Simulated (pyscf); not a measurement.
One addition across a multiple bond or ene-type step on the singlet surface with elements of a group swapped. ωB97M-D3(BJ)/def2-TZVP, kJ/mol, from the separated reactants. PySCF, gas phase, ωB97X-D3(BJ)/def2-SVP geometries.

```tsv
step	barrier	reaction energy	imaginary mode (i cm⁻¹)
HN=Ta(Cl)(Cl)–Cl + HCl -> H₂N–Ta(Cl)(Cl)(Cl)–Cl	29.4	-133.0	791
HN=Nb(Cl)(Cl)–Cl + HCl → H₂N–Nb(Cl)(Cl)(Cl)–Cl	___	___	1274
```

Q: Fill in the missing entries.

A: 
- HN=Nb(Cl)(Cl)–Cl + HCl → H₂N–Nb(Cl)(Cl)(Cl)–Cl, barrier: 49.6
- HN=Nb(Cl)(Cl)–Cl + HCl → H₂N–Nb(Cl)(Cl)(Cl)–Cl, reaction energy: -89.6

Row 1: On the reactant side the descent ends in an adduct with a Cl–Ta contact, 10.4 kJ/mol under the separated species and 19.4 kJ/mol under the saddle at ωB97X-D3(BJ)/def2-TZVP. Each row is the saddle that its search found. Elements past Kr carry the def2 core potentials, without spin-orbit coupling.
